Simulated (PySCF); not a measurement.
PySCF (TDDFT excitations, density fitting), isolated neutral molecules in closed-shell states, PBE0-D3(BJ)/def2-SVP geometries kept fixed through all settings. All basis functions are spherical. Basis functions per molecule: 187–187 in aug-cc-pVDZ, 106–106 in 6-31+G*.

Lowest triplet excitation energy (Tamm–Dancoff) (eV):

```json
{"molecule": "C1CC12CC2", "PBE0/aug-cc-pVDZ": "6.85", "PBE0/6-31+G*": "?"}
{"molecule": "C=C/C=C\\C", "PBE0/aug-cc-pVDZ": "3.05", "PBE0/6-31+G*": "3.04"}
{"molecule": "C#CCCC", "PBE0/aug-cc-pVDZ": "5.26", "PBE0/6-31+G*": "5.27"}
{"molecule": "C=C=C(C)C", "PBE0/aug-cc-pVDZ": "4.42", "PBE0/6-31+G*": "4.42"}
{"molecule": "C=C/C=C/C", "PBE0/aug-cc-pVDZ": "3.08", "PBE0/6-31+G*": "3.07"}
{"molecule": "C=C1CCC1", "PBE0/aug-cc-pVDZ": "4.12", "PBE0/6-31+G*": "4.12"}
{"molecule": "C1C[C@H]2C[C@@H]12", "PBE0/aug-cc-pVDZ": "6.29", "PBE0/6-31+G*": "6.55"}
```

What should PBE0/6-31+G* give for `C1CC12CC2`?

The basis change moves the other 6 molecules by +0.04 eV on average (standard deviation 0.11), which puts `C1CC12CC2` at 6.85 + 0.04 = 6.89 eV. A straight line through the pairs, y = 1.067x − 0.25, gives 7.06 eV. The run gave 7.28 eV: the mean change misses by 0.39, the line by 0.22 eV.

Which of the two rules would one have trusted beforehand?

Leaving out each listed molecule in turn and predicting it from the rest, the mean change misses by 0.087 eV on average and the line by 0.094; so neither has a clear lead.

How even is the effect, and which conclusions about the order would change?

Among the 6 molecules with both values given it runs from -0.01 eV for `C=C/C=C\C` to +0.26 eV for `C1C[C@H]2C[C@@H]12`; `C1CC12CC2` moves by +0.43 eV, outside this range. The change is not of one sign for all. No pair among the 6 changes order.

Neither level serves as a reference here, and other classes of molecule may behave otherwise.

Wall time of the runs with 13 atoms in the input: TDDFT PBE0/6-31+G* (7 runs), 7.2 to 23 s each; TDDFT PBE0/aug-cc-pVDZ (7 runs), 14 to 23 s each. They ran on one thread of Intel Xeon Platinum 8488C (where recorded). This isn't a like-for-like benchmark. Some hosts were shared, so the times are rough.
